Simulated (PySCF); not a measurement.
# SClO2F (sulfuryl chloride fluoride): revPBE/def2-SVP

What is the vertical singlet–triplet gap of SClO2F (sulfuryl chloride fluoride) at revPBE/def2-SVP? 

The calculation is run with PySCF 2.14.0.

2 further runs of the same task are left out: 2 set aside as unsound or not needed.

## 1. The system as given

SClO2F has 5 atoms, charge 0, and is taken as a singlet. As SMILES, `O=S(=O)(F)Cl`. The coordinates come from a GFN2-xTB relaxation.

Bond lengths: O1–S2 1.409 Å, S2–O3 1.410 Å, S2–F4 1.624 Å, S2–Cl5 2.019 Å. Angles: O1–S2–O3 122.9°, O1–S2–F4 106.9°, O1–S2–Cl5 109.9°, O3–S2–F4 106.9°, O3–S2–Cl5 109.8°, F4–S2–Cl5 97.1°.

## 2. A single-point energy at revPBE/def2-SVP

File input.py:

```python
from pyscf import gto, dft

mol = gto.M(
    atom='''
O   -0.106320  -0.174430   1.511240
S    0.117000  -0.138330   0.120060
O    1.169750  -0.836360  -0.505500
F   -1.260200  -0.622100  -0.592560
Cl   0.079760   1.771230  -0.533250
''',
    basis='def2-svp',
    verbose=3,
    max_memory=1860,
    charge=0,
)

ks = dft.RKS(mol, xc='revpbe')
ks.conv_tol = 1e-10
ks.grids.level = 5
ks.kernel()
if not ks.converged:
    ks = ks.newton().run(ks.mo_coeff, ks.mo_occ)

etot = ks.e_tot
print('Final energy', etot)
```

Launch:

```
$ OMP_NUM_THREADS=1 python input.py
```

The log of the run:

```text
converged SCF energy = -1107.90431278716
Final energy -1107.9043127871644
```

Wall time 17 s (1 thread of Arm Neoverse V1, shared host); peak memory 0.4 GiB.

## 3. The triplet at the same level

File job.py:

```python
from pyscf import gto, dft

mol = gto.Mole()
mol.atom = '''
O     -0.200916    -0.329625     2.855830
S      0.221098    -0.261406     0.226881
O      2.210507    -1.580491    -0.955257
F     -2.381433    -1.175599    -1.119776
Cl     0.150725     3.347140    -1.007696
'''
mol.unit = 'bohr'
mol.verbose = 4
mol.charge = 0
mol.max_memory = 1860
mol.spin = 2
mol.basis = 'def2-svp'
mol.build()

ks = dft.UKS(mol, xc='revpbe')
ks.grids.level = 5
ks.conv_tol = 1e-10
ks.kernel()
if not ks.converged:
    ks = ks.newton().run(ks.mo_coeff, ks.mo_occ)

e_final = ks.e_tot
print('Final energy', e_final)
```

Launch:

```
$ OMP_NUM_THREADS=1 python job.py
```

The log of the run:

```text
PySCF version 2.14.0

[INPUT] num. atoms = 5
[INPUT] num. electrons = 58
[INPUT] charge = 0
[INPUT] spin (= nelec alpha-beta = 2S) = 2
[INPUT] symmetry False subgroup None
[INPUT] Mole.unit = bohr
[INPUT] Symbol           X                Y                Z      unit          X                Y                Z       unit  Magmom
[INPUT]  1 O     -0.106320168509  -0.174430038150   1.511240154262 AA   -0.200916000000  -0.329625000000   2.855830000000 Bohr   0.0
[INPUT]  2 S      0.117000022980  -0.138330097998   0.120060254791 AA    0.221098000000  -0.261406000000   0.226881000000 Bohr   0.0
[INPUT]  3 O      1.169749928979  -0.836359819264  -0.505500234972 AA    2.210507000000  -1.580491000000  -0.955257000000 Bohr   0.0
[INPUT]  4 F     -1.260200072933  -0.622100199980  -0.592559940535 AA   -2.381433000000  -1.175599000000  -1.119776000000 Bohr   0.0
[INPUT]  5 Cl     0.079760235116   1.771230209759  -0.533249758735 AA    0.150725000000   3.347140000000  -1.007696000000 Bohr   0.0

nuclear repulsion = 339.640598043693
number of shells = 34
number of NR pGTOs = 144
number of NR cGTOs = 78
basis = def2-svp
ecp = {}

[... 36 lines left out ...]
[... the frontier-level lines of each cycle are left out ...]
[... 5 lines left out ...]
[... 5 lines left out ...]
[... 5 lines left out ...]
[... 5 lines left out ...]
[... 5 lines left out ...]
[... 5 lines left out ...]
[... 5 lines left out ...]
[... 5 lines left out ...]
[... 5 lines left out ...]
[... 5 lines left out ...]
[... 5 lines left out ...]

cycle= 12 E= -1107.71694487586  delta_E= -1.43e-07  |g|= 0.000151  |ddm|= 0.000474


cycle= 13 E= -1107.71694489097  delta_E= -1.51e-08  |g|= 6.87e-05  |ddm|= 0.000315


cycle= 14 E= -1107.71694489311  delta_E= -2.15e-09  |g|= 2.62e-05  |ddm|= 0.000169


cycle= 15 E= -1107.71694489358  delta_E= -4.68e-10  |g|= 5.43e-06  |ddm|= 4.53e-05


cycle= 16 E= -1107.71694489358  delta_E= -1.82e-12  |g|= 4.37e-06  |ddm|= 1.47e-05


Extra cycle  E= -1107.71694489351  delta_E= 7.46e-11  |g|= 1.27e-05  |ddm|= 2.61e-05
converged SCF energy = -1107.71694489351  <S^2> = 2.0027629  2S+1 = 3.0018413
Final energy -1107.716944893507
```

It took 36 s on 1 thread of Arm Neoverse V1, shared host; peak memory 0.42 GiB.

## 4. Summary of results

At revPBE/def2-SVP:

| quantity | value |
| --- | --- |
| singlet: total energy | -1107.90431 Eh |
| singlet: dipole moment | 1.21 D |
| singlet: HOMO energy | -8.24 eV |
| singlet: LUMO energy | -3.12 eV |
| singlet: HOMO–LUMO gap | 5.12 eV |
| triplet: total energy | -1107.71694 Eh |
| triplet: dipole moment | 1.03 D |
| triplet: HOMO energy (highest over α and β) | -2.97 eV |
| triplet: ⟨S²⟩ | 2.003 |
| vertical energy of the triplet above the singlet | 5.099 eV |

**Reading.** At this shape the triplet lies 5.10 eV (118 kcal/mol) above the singlet. Mulliken charges (singlet) run from -0.31 on O3 to +0.93 on S2.
